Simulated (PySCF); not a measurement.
## Singlet CH2 (SMILES [CH2]): properties at several levels of theory

**Molecular properties.** Dipole moment: 1.89 D (HF/def2-TZVPD, PySCF) [1]. Dipole moment: 1.73 D (PBE/def2-TZVPD, PySCF) [1]. Dipole moment: 1.78 D (PBE0/def2-TZVPD, PySCF) [1]. Dipole moment: 1.78 D (r2SCAN/def2-TZVPD, PySCF) [1]. Highest occupied level: -10.79 eV (HF/def2-TZVPD, PySCF) [1]. Highest occupied level: -5.95 eV (PBE/def2-TZVPD, PySCF) [1]. Highest occupied level: -7.33 eV (PBE0/def2-TZVPD, PySCF) [1]. Highest occupied level: -6.22 eV (r2SCAN/def2-TZVPD, PySCF) [1]. Mean static polarisability: 15.4 bohr³ (HF/def2-TZVPD, PySCF) [1]. Mean static polarisability: 17.3 bohr³ (PBE/def2-TZVPD, PySCF) [1]. Mean static polarisability: 16.5 bohr³ (PBE0/def2-TZVPD, PySCF) [1]. Mean static polarisability: 16.7 bohr³ (r2SCAN/def2-TZVPD, PySCF) [1]. Orbital gap: 11.84 eV (HF/def2-TZVPD, PySCF) [1]. Orbital gap: 0.93 eV (PBE/def2-TZVPD, PySCF) [1]. Orbital gap: 3.77 eV (PBE0/def2-TZVPD, PySCF) [1]. Orbital gap: 1.71 eV (r2SCAN/def2-TZVPD, PySCF) [1].

[1] gas phase, closed-shell singlet (an excited state: the ground state of CH2 is a triplet), geometry B3LYP-D3(BJ)/def2-TZVPD.

Read each number with its level of theory.
